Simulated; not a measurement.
Input (B3LYP-D3(BJ)/def2-TZVP):

Input:
```yaml
crystal:
  periodic: [false, false, false]
  atoms:
    - {symbol: C, position_ang: [-0.00000000, -0.00000000, -0.62581265]}
    - {symbol: N, position_ang: [0.00000000, 0.00000000, 0.53641084]}
basis:
  gaussian:
    orbitals: def2-TZVP
hamiltonian:
  xc: b3lyp
  dispersion: d3bj
magnetization: {spin_polarized: true, initial_magnetization: 1}
phonons: {temperatures: {t_min: 298.15, t_max: 298.15, t_step: 100}}
```

Output:

```
Functional definition: B3LYP
integrals: 0.01 GiB planned
335 factors; their error is unknown
mean field: 0.12 GiB planned
mean field evaluation 1: about -2519.7479 eV, gradient 3.3e1 eV
mean field evaluation 2: about -2493.0050 eV, gradient 8.0e1 eV
mean field evaluation 4: about -2523.7973 eV, gradient 2.1e0 eV
mean field evaluation 8: about -2523.8193 eV, gradient 9.8e-2 eV
mean field evaluation 16: about -2523.8289 eV, gradient 5.4e-5 eV
mean field -2523.82890786 eV, -92.7490016513 hartree, gradient 5.4e-5 eV, S^2 0.758225; 1 other end points of the search recorded, 0 dependent functions left out
the calculation of the forces begins
reference -2523.82906526 eV, -92.7490074356 hartree; 7, 6 occupied and 55, 56 virtual orbitals, 335 factors
these checks for a lower state are left out or cut short: stability, starts, cluster_reference, orbital_swaps, neighbouring_geometries, increment
integrals: 0.01 GiB planned
335 factors; their error is unknown
mean field: 0.12 GiB planned
mean field -2523.82890786 eV, -92.7490016513 hartree, gradient 6.2e-7 eV, S^2 0.758226; 0 other end points of the search recorded, 0 dependent functions left out
the calculation of the forces begins
reference -2523.82906526 eV, -92.7490074356 hartree; 7, 6 occupied and 55, 56 virtual orbitals, 335 factors
these checks for a lower state are left out or cut short: stability, starts, cluster_reference, orbital_swaps, neighbouring_geometries, increment
integrals: 0.01 GiB planned
335 factors; their error is unknown
mean field: 0.12 GiB planned
mean field evaluation 32: about -2523.8289 eV, gradient 2.9e-4 eV
mean field -2523.82890786 eV, -92.7490016513 hartree, gradient 6.2e-7 eV, S^2 0.758226; 0 other end points of the search recorded, 0 dependent functions left out
the calculation of the forces begins
reference -2523.82906526 eV, -92.7490074356 hartree; 7, 6 occupied and 55, 56 virtual orbitals, 335 factors
these checks for a lower state are left out or cut short: stability, starts, cluster_reference, orbital_swaps, neighbouring_geometries, increment
integrals: 0.01 GiB planned
335 factors; their error is unknown
mean field: 0.12 GiB planned
mean field -2523.82890786 eV, -92.7490016513 hartree, gradient 6.2e-7 eV, S^2 0.758226; 0 other end points of the search recorded, 0 dependent functions left out
the calculation of the forces begins
reference -2523.82906526 eV, -92.7490074356 hartree; 7, 6 occupied and 55, 56 virtual orbitals, 335 factors
these checks for a lower state are left out or cut short: stability, starts, cluster_reference, orbital_swaps, neighbouring_geometries, increment
integrals: 0.01 GiB planned
335 factors; their error is unknown
mean field: 0.12 GiB planned
mean field -2523.82890786 eV, -92.7490016513 hartree, gradient 6.2e-7 eV, S^2 0.758226; 0 other end points of the search recorded, 0 dependent functions left out
the calculation of the forces begins
reference -2523.82906526 eV, -92.7490074356 hartree; 7, 6 occupied and 55, 56 virtual orbitals, 335 factors
these checks for a lower state are left out or cut short: stability, starts, cluster_reference, orbital_swaps, neighbouring_geometries, increment
integrals: 0.01 GiB planned
335 factors; their error is unknown
mean field: 0.12 GiB planned
mean field -2523.82856019 eV, -92.7489888744 hartree, gradient 2.6e-6 eV, S^2 0.758196; 0 other end points of the search recorded, 0 dependent functions left out
the calculation of the forces begins
reference -2523.82871758 eV, -92.7489946587 hartree; 7, 6 occupied and 55, 56 virtual orbitals, 335 factors
these checks for a lower state are left out or cut short: stability, starts, cluster_reference, orbital_swaps, neighbouring_geometries, increment
integrals: 0.01 GiB planned
335 factors; their error is unknown
mean field: 0.12 GiB planned
mean field evaluation 64: about -2523.8286 eV, gradient 2.0e-6 eV
mean field -2523.82856575 eV, -92.7489890790 hartree, gradient 2.0e-6 eV, S^2 0.758255; 0 other end points of the search recorded, 0 dependent functions left out
the calculation of the forces begins
reference -2523.82872316 eV, -92.7489948634 hartree; 7, 6 occupied and 55, 56 virtual orbitals, 335 factors
these checks for a lower state are left out or cut short: stability, starts, cluster_reference, orbital_swaps, neighbouring_geometries, increment
integrals: 0.01 GiB planned
335 factors; their error is unknown
mean field: 0.12 GiB planned
mean field -2523.82890786 eV, -92.7490016513 hartree, gradient 6.2e-7 eV, S^2 0.758226; 0 other end points of the search recorded, 0 dependent functions left out
the calculation of the forces begins
reference -2523.82906526 eV, -92.7490074356 hartree; 7, 6 occupied and 55, 56 virtual orbitals, 335 factors
these checks for a lower state are left out or cut short: stability, starts, cluster_reference, orbital_swaps, neighbouring_geometries, increment
integrals: 0.01 GiB planned
335 factors; their error is unknown
mean field: 0.12 GiB planned
mean field -2523.82890786 eV, -92.7490016513 hartree, gradient 6.2e-7 eV, S^2 0.758226; 0 other end points of the search recorded, 0 dependent functions left out
the calculation of the forces begins
reference -2523.82906526 eV, -92.7490074356 hartree; 7, 6 occupied and 55, 56 virtual orbitals, 335 factors
these checks for a lower state are left out or cut short: stability, starts, cluster_reference, orbital_swaps, neighbouring_geometries, increment
integrals: 0.01 GiB planned
335 factors; their error is unknown
mean field: 0.12 GiB planned
mean field -2523.82890786 eV, -92.7490016513 hartree, gradient 6.2e-7 eV, S^2 0.758226; 0 other end points of the search recorded, 0 dependent functions left out
the calculation of the forces begins
reference -2523.82906526 eV, -92.7490074356 hartree; 7, 6 occupied and 55, 56 virtual orbitals, 335 factors
these checks for a lower state are left out or cut short: stability, starts, cluster_reference, orbital_swaps, neighbouring_geometries, increment
integrals: 0.01 GiB planned
335 factors; their error is unknown
mean field: 0.12 GiB planned
mean field -2523.82890786 eV, -92.7490016513 hartree, gradient 6.2e-7 eV, S^2 0.758226; 0 other end points of the search recorded, 0 dependent functions left out
the calculation of the forces begins
reference -2523.82906526 eV, -92.7490074356 hartree; 7, 6 occupied and 55, 56 virtual orbitals, 335 factors
these checks for a lower state are left out or cut short: stability, starts, cluster_reference, orbital_swaps, neighbouring_geometries, increment
integrals: 0.01 GiB planned
335 factors; their error is unknown
mean field: 0.12 GiB planned
mean field evaluation 96: about -2523.8285 eV, gradient 8.2e-2 eV
mean field -2523.82856575 eV, -92.7489890790 hartree, gradient 2.0e-6 eV, S^2 0.758255; 0 other end points of the search recorded, 0 dependent functions left out
the calculation of the forces begins
reference -2523.82872316 eV, -92.7489948634 hartree; 7, 6 occupied and 55, 56 virtual orbitals, 335 factors
these checks for a lower state are left out or cut short: stability, starts, cluster_reference, orbital_swaps, neighbouring_geometries, increment
integrals: 0.01 GiB planned
335 factors; their error is unknown
mean field: 0.12 GiB planned
mean field -2523.82856019 eV, -92.7489888744 hartree, gradient 2.6e-6 eV, S^2 0.758196; 0 other end points of the search recorded, 0 dependent functions left out
the calculation of the forces begins
reference -2523.82871758 eV, -92.7489946587 hartree; 7, 6 occupied and 55, 56 virtual orbitals, 335 factors
Total energy: -2523.85528306 eV, -92.7499709220 hartree
Atom 0 at    -0.000000    -0.000000    -0.625813 Å, force     0.000000    -0.000000    -0.000227 eV/Å
Atom 1 at     0.000000     0.000000     0.536411 Å, force    -0.000000     0.000000     0.000227 eV/Å
Dipole moment:    -0.000000    -0.000000    -0.284938 e Å
Vibrations: 2154.40 cm⁻¹, zero-point energy 0.133556 eV
```
